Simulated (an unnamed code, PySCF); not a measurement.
Atom: barium atom, Ba, charge 0, multiplicity 1.

Total electronic energies in hartree. Cores are frozen in the correlated levels unless marked. No spin-orbit coupling. The frozen core is the preceding noble-gas configuration, with the filled d and f shells of earlier blocks. The outer core of K, Ca and their heavier congeners is not correlated, a term that matters for these elements. In def2 rows, elements after Kr have scalar-relativistic effective core potentials. CBS(X,Y): correlation extrapolated as X^-3; Hartree-Fock from the larger set. [CCSD(T)-MP2]/basis is that difference in the basis named.

The Hartree-Fock reference is unstable (checked in the largest basis), which strains HF and MP2. 

```csv
level,program,energy (Eh)
HF/def2-SVP,unnamed code,-25.07089
HF/def2-TZVPP,unnamed code,-25.09489
PBE0/def2-SVP,unnamed code,-25.42027
TPSSh/def2-TZVPD,PySCF,-25.45119
CAM-B3LYP/def2-TZVPD,PySCF,-25.41463
RI-MP2/def2-TZVPP,unnamed code,-25.10951
"RI-MP2/CBS(def2-TZVPPD,def2-QZVPPD)",unnamed code,-25.1142
"RI-MP2/CBS(def2-TZVPP,def2-QZVPP)+[CCSD(T)-MP2]/def2-QZVPP",unnamed code,-25.1209
"CCSD(T)/CBS(def2-TZVPPD,def2-QZVPPD)",unnamed code,-25.1204
```

Totals of different functionals don't rank their quality; only differences between species are comparable.

The unnamed code is an electronic-structure program.
